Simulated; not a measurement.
`O=C=CS` + NH₃ → `NC=C=O` + H₂S at 298.15 K and 1 bar (substitution at a C–S bond).

Computed with an electronic-structure code on PBE0-D4/def2-TZVP structures; ΔE is electronic, products minus reactants. CCSD(T)/CBS is the MP2 limit (def2-TZVPP, def2-QZVPP) plus CCSD(T) − MP2 in def2-TZVPP, frozen cores. This one scheme is used for every species. Each species was taken in one conformer, which may not be the lowest.

```csv
species,CCSD(T)/CBS energy (Eh),H − E (kJ/mol),S (J/(mol·K))
`O=C=CS`,-550.20556,101.4,290.2
NH₃,-56.50880,100.5,192.4
`NC=C=O`,-207.72389,146.8,284.0
H₂S,-398.97279,49.9,205.7
```

H − E and S are ideal-gas, rigid-rotor, harmonic terms from PBE0-D4/def2-TZVP, for one conformer and one mirror image of each species. 1 Eh = 2625.50 kJ/mol, R = 8.31446 J/(mol·K).

Q: By hand: ΔE, ΔH, ΔS and ΔG.

A: ΔE = (-207.72389) + (-398.97279) − (-550.20556) − (-56.50880) = 0.01768 Eh = 46.4 kJ/mol. Δ(H − E) = 146.8 + 49.9 − 101.4 − 100.5 = -5.2, so ΔH = 41.2 kJ/mol. ΔS = 284.0 + 205.7 − 290.2 − 192.4 = 7.1 J/(mol·K). ΔG = 41.2 − 298.15 × (7.1)/1000 = 39.1 kJ/mol.

Q: By hand: the equilibrium constant, and the temperature at which ΔG would vanish if ΔH and ΔS stayed fixed.

A: log₁₀ K = −ΔG/(RT ln 10) = -6.9. ΔG = 0 at ΔH/ΔS = 5803 K, far beyond where these terms or the molecules hold.

The number of gas molecules stays the same, so ΔS is small and ΔH decides. A doubt of 5 kJ/mol in ΔE shifts log₁₀ K by 0.9 here. Other conformers and mirror images would add mixing entropy, several J/(mol·K) or more a flexible species. These are equilibria of isolated gas molecules and say nothing of rates. Largest T1 diagnostic: 0.016 (customary marks: 0.02 for closed shells, 0.045 for open ones).

Wall-clock times of runs on species here (3 to 7 atoms): PBE0-D4/def2-TZVPP single point (4 runs), 0.25 to 1.6 s each; MP2/def2-QZVPP single point (2 runs), 8 to 8.5 s each; PBE0-D4/def2-TZVP relaxation (4 runs), 0.6 to 17 s each; CCSD(T)/def2-QZVPP single point (2 runs), 8 to 10 s each; CCSD(T)/def2-TZVPP single point (4 runs), 0.3 to 25 s each; PBE0-D4/def2-TZVP vibrational analysis (4 runs), 2.9 to 47 s each. They ran on 2 threads of AMD EPYC 7R13 or Arm Neoverse V2 (where recorded). Some hosts were shared with other jobs. The program was a development build.
